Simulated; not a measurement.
Write a Python script for the Python package of the program (0.2.0) that makes a ranking of conformers of C₄H₆F₂, SMILES CC=C(F)CF. Use (for the species named): r2SCAN, cc-pVDZ basis, multiplicity 1, D3BJ dispersion.

`conformers_c4h6f2.py`
```python
"""Rank force-field conformers of C4H6F2 by single points."""

import logging
import sys

import dft as az
from rdkit import Chem
from rdkit.Chem import AllChem

logging.basicConfig(stream=sys.stdout, format="%(name)s: %(message)s")
log = logging.getLogger("c4h6f2")
log.setLevel(logging.INFO)


def main() -> None:
    rd = Chem.AddHs(Chem.MolFromSmiles("CC=C(F)CF"))
    ids = list(AllChem.EmbedMultipleConfs(rd, numConfs=20, randomSeed=98, pruneRmsThresh=0.4))
    field = [energy for _, energy in AllChem.MMFFOptimizeMoleculeConfs(rd)]
    distinct = {round(e, 2): i for i, e in zip(ids, field)}
    chosen = sorted(distinct.items())[:4]
    found = []
    for force_field, index in chosen:
        c4h6f2 = az.Crystal.molecule()
        for atom, xyz in zip(rd.GetAtoms(), rd.GetConformer(index).GetPositions()):
            c4h6f2 = c4h6f2.atom(atom.GetSymbol(), xyz.round(5).tolist())
        model = (
            c4h6f2.calculation()
            .basis(gaussian="cc-pVDZ")
            .functional("r2SCAN", dispersion="d3bj")
        )
        found.append(model.run(threads=1).report["free_energy_ev"])
    log.info("conformer   MMFF (kcal/mol)   this level (kcal/mol)")
    for (force_field, index), e in zip(chosen, found):
        log.info(f"{index:9d} {force_field - chosen[0][0]:17.2f} {23.060548 * (e - min(found)):17.3f}")


if __name__ == "__main__":
    main()
```

`python conformers_c4h6f2.py` gives:
```text
DeckWarning: the engine holds no damping parameters fitted to this dispersion correction and functional, so the run takes those fitted to r2scan beside the three-body term, which d3bj leaves out (hamiltonian.dispersion, under Limitations)
c4h6f2: conformer   MMFF (kcal/mol)   this level (kcal/mol)
c4h6f2:         3              0.00             0.000
c4h6f2:         4              1.91             3.172
c4h6f2:         2              2.15             0.526
```
(Warnings from the package without file and line.)

Caveats:
- The conformers keep their force-field geometries.
- A dispersion term here runs with damping parameters fitted for another variant or functional.
- Finished in 22 s on 1 thread of Arm Neoverse V1, on a shared host, peak memory 0.29 GiB.
